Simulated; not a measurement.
# Surface energy of the (11-20) face of hcp Ti at several levels of theory

No measured value is used here.

```json
[
 {"level (code)": "LDA", "value (J/m²)": "[?]"},
 {"level (code)": "PBE", "value (J/m²)": "1.90"},
 {"level (code)": "PBEsol", "value (J/m²)": "2.09"},
 {"level (code)": "r²SCAN", "value (J/m²)": "2.03"},
 {"level (code)": "HSE06", "value (J/m²)": "2.03"}
]
```

Question: Complete the blanks.

Answer: 
- LDA, value (J/m²): 2.20

Computed faces are unreconstructed. LDA, PBE, PBEsol: the run warned of electron density left in the vacuum. HSE06: exact exchange on metals is sensitive to the k mesh and can open a false gap. HSE06: the run warned that the count of filled bands differs between k points. Values are at the level's own equilibrium cell; HSE06 at the r²SCAN cell. The program's density-functional and Hartree–Fock values are scalar-relativistic unless marked +SOC, with PAW data made under PBE.
